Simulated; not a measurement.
Gas-phase electronic energies from the program, PBE0-D4/def2-TZVP geometries. CCSD(T)/CBS adds triple-zeta CCSD(T) − MP2 to the extrapolated MP2 energy (def2 sets, frozen cores). This one scheme is used for every species. DFT in def2-TZVPP. Each species was taken in one conformer, which may not be the lowest.

`CCCCC(C)O` + H₂O → `CCCCO` + ethanol  (formal hydrolysis of a C–C bond)

```json
{"level": "r2SCAN0-D4", "ΔE (kcal/mol)": "13.5"}
{"level": "ωB97M-V", "ΔE (kcal/mol)": "13.6"}
{"level": "B2PLYP", "ΔE (kcal/mol)": "11.7"}
{"level": "PBE-QIDH", "ΔE (kcal/mol)": "13.9"}
{"level": "PBE0", "ΔE (kcal/mol)": "11.5"}
{"level": "BHLYP", "ΔE (kcal/mol)": "10.0"}
{"level": "SCS-MP2/def2-TZVPP", "ΔE (kcal/mol)": "14.0"}
{"level": "CCSD/CBS(def2)", "ΔE (kcal/mol)": "14.6"}
```

(1) What does CCSD(T)/CBS give? (Estimate.)

Largest T1 diagnostic among the species: 0.009.

Results:

(1) Computed: +15.3 kcal/mol. The listed levels differ from it by -1.8, -1.7, -3.6, -1.4, -3.8, -5.3, -1.3, -0.7 kcal/mol.

From PBE to PBE0 (25 % exact exchange), in def2-TZVPP and without D4, ΔE moves by +0.8 kcal/mol. At CCSD(T), def2-SVP lies −2.4 kcal/mol from the extrapolated value and def2-TZVPP −0.9 kcal/mol. In def2-TZVPP, CCSD(T) changes the Hartree–Fock value by +6.2 kcal/mol (the triples alone add +0.7 kcal/mol) and MP2 changes it by +8.0 kcal/mol.

CCSD(T)/CBS has its own doubt, a few kJ/mol and more with outer-core shells, so smaller differences from it don't rank the levels.

Wall-clock times of runs on species here (3 to 21 atoms): CCSD(T)/def2-SVP single point (4 runs), 0.15 to 11 s each on 2 to 4 threads, plus one NVIDIA H100 GPU for one of the runs; PBE0-D4/def2-TZVP vibrational analysis (3 runs), 0.8 s to 3.7 min each on 2 to 4 threads. They ran on AMD EPYC 7R13 or Arm Neoverse V1 (where recorded). Some hosts and some GPUs were shared with other jobs. The program was a development build.
